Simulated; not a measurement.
Input file for the program: R-B3LYP/def2-TZVPPD on CH4S (SMILES CS) with ghost functions, monomers drawn apart or pushed together. Files ending in .json are basis or fitting sets from the Basis Set Exchange.

Input:
```yaml
crystal:
  periodic: [false, false, false]
  atoms:
    - {symbol: C, position_ang: [-0.33364777, 0.67851547, 5.06557270]}
    - {symbol: S, position_ang: [-0.17402370, -0.92747397, 4.21710714]}
    - {symbol: H, position_ang: [-1.24098202, 1.19577927, 4.76044041]}
    - {symbol: H, position_ang: [-0.39239952, 0.46340443, 6.13117684]}
    - {symbol: H, position_ang: [0.53420489, 1.30838715, 4.88108804]}
    - {symbol: H, position_ang: [-0.12117089, -0.44042911, 2.96291600]}
basis:
  gaussian:
    orbitals: def2-TZVPPD.json
    ghost_atoms:
      - {symbol: O, position_ang: [-0.03098846, 0.48258715, 0.03750103]}
      - {symbol: H, position_ang: [-0.75444394, 0.09814165, -0.46915380]}
      - {symbol: H, position_ang: [0.77515782, 0.20624057, -0.41157500]}
hamiltonian:
  xc: {name: B3LYP}
scf: {lower_state_search: off}
```

Question: Give the final energy of this run.

Answer: -438.7537 hartree.
